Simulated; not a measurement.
# CH₈Si₂ (built from SMILES C.[SiH][SiH3]): search for a transition state

Wanted: the transition state of a insertion of a carbenoid (form Si1–H3, Si1–C4 and break H3–C4). The guess is relaxed with those distances held, a saddle search follows, and vibrations and two downhill relaxations check it.

Computed with an electronic-structure code, Gaussian basis. Level: PBE0-D4, def2-SVP first, then def2-TZVP.

114 further runs of the same task are left out: 114 set aside as unsound or not needed.

### 1 The system as given

The guess: 11 atoms, charge 0, spin multiplicity 1.

Atoms are counted from 1 here; the program's logs count them from 0.

Bond lengths: Si1–Si2 2.278 Å, Si1–H3 1.608 Å, Si1–H5 1.479 Å, Si2–H6 1.467 Å, Si2–H7 1.474 Å, Si2–H8 1.466 Å, C4–H9 1.077 Å, C4–H10 1.077 Å, C4–H11 1.086 Å. Angles: Si2–Si1–H3 76.0°, Si2–Si1–H5 117.1°, H3–Si1–H5 88.1°, Si1–Si2–H6 101.2°, Si1–Si2–H7 131.4°, Si1–Si2–H8 105.4°, H6–Si2–H7 104.0°, H6–Si2–H8 109.1°, H7–Si2–H8 104.5°, H9–C4–H10 111.8°, H9–C4–H11 109.4°, H10–C4–H11 108.0°.

As a file:

```xyz
11
CH8Si2
Si   -0.8520    0.5120    0.4907
Si    1.3441    0.9769    0.8760
H    -0.1042   -0.0287   -0.8261
C    -1.0066   -1.3058   -0.7882
H    -1.5959    1.4495   -0.3778
H     1.2377    2.0571    1.8630
H     2.4197    1.4233   -0.0272
H     1.8853   -0.2180    1.5297
H    -0.6048   -2.0563   -0.1277
H    -2.0833   -1.3323   -0.8166
H    -0.6402   -1.4777   -1.7958
```

Distances that are to change: Si1–H3 1.61 Å, Si1–C4 2.23 Å, H3–C4 1.56 Å.

### 2 Constrained relaxation of the guess

File hold/in.yaml:

```yaml
crystal:
  periodic: [false, false, false]
  atoms:
    - {symbol: Si, position_ang: [-0.852000, 0.512000, 0.490700]}
    - {symbol: Si, position_ang: [1.344100, 0.976900, 0.876000]}
    - {symbol: H, position_ang: [-0.104200, -0.028700, -0.826100]}
    - {symbol: C, position_ang: [-1.006600, -1.305800, -0.788200]}
    - {symbol: H, position_ang: [-1.595900, 1.449500, -0.377800]}
    - {symbol: H, position_ang: [1.237700, 2.057100, 1.863000]}
    - {symbol: H, position_ang: [2.419700, 1.423300, -0.027200]}
    - {symbol: H, position_ang: [1.885300, -0.218000, 1.529700]}
    - {symbol: H, position_ang: [-0.604800, -2.056300, -0.127700]}
    - {symbol: H, position_ang: [-2.083300, -1.332300, -0.816600]}
    - {symbol: H, position_ang: [-0.640200, -1.477700, -1.795800]}
basis:
  gaussian: {orbitals: def2-SVP}
hamiltonian: {xc: pbe0, dispersion: d4}
relax: {f_tol: 0.04, max_steps: 150, escape_saddle: false, constraints: [{distance: [0, 2]}, {distance: [0, 3]}, {distance: [2, 3]}]}
```

Command:

```sh
$ dft run in.yaml --threads 4 --pin off --events-out ev --progress --plain --max-ram 9574MiB
```

The runs that follow: Force constants to start from; Saddle search in the small basis; Saddle search in triple zeta; Checking the order of the point; Relaxing after a step of 0.30 Å one way along the mode; Relaxing after a step of 0.30 Å the other way along the mode.

Q: Predict the outcome of this session. Wanted: imaginary mode; barrier from the start side; barrier from the end side; energy of the step; pairs that change; zero-point energy at the saddle.

The runs gave:

```
                       quantity                                       value
                 imaginary mode                                  1098i cm⁻¹
    barrier from the start side                               15.9 kcal/mol
      barrier from the end side                               66.3 kcal/mol
             energy of the step                              -50.4 kcal/mol
              pairs that change  Si1–H3 formed, Si1–C4 formed, H3–C4 broken
zero-point energy at the saddle                                    2.051 eV
```

The point has a single imaginary mode (1098i cm⁻¹), as a transition state must. The two relaxations end on the structures that were planned. At PBE0-D4/def2-TZVP the electronic barrier is 15.9 kcal/mol, about 27 kT at 298 K, and the step runs 50.4 kcal/mol downhill. With so stiff a mode tunnelling counts: Wigner's rough correction is a factor of 2.2 at 298 K. The ends are the nearest minima, not always the lowest complexes.

Run times: 122 of the runs behind this (inputs of 5 to 11 atoms) took 0.1 to 61 s of wall time each (median 1.4 s), on 4 threads of Arm Neoverse V2. Of these: PBE0-D4/def2-SVP (5 runs, 11 atoms), 0.55 to 34 s each; PBE0-D4/def2-TZVP relaxation (2 runs, 5 to 6 atoms), 0.6 to 6 s each; PBE0-D4/def2-TZVP (2 runs, 11 atoms), 19 to 49 s each; PBE0-D4/def2-TZVP vibrational analysis (5 runs, 5 to 11 atoms), 3.1 to 61 s each. This isn't a like-for-like benchmark. The hosts were shared, and the program was a development build.
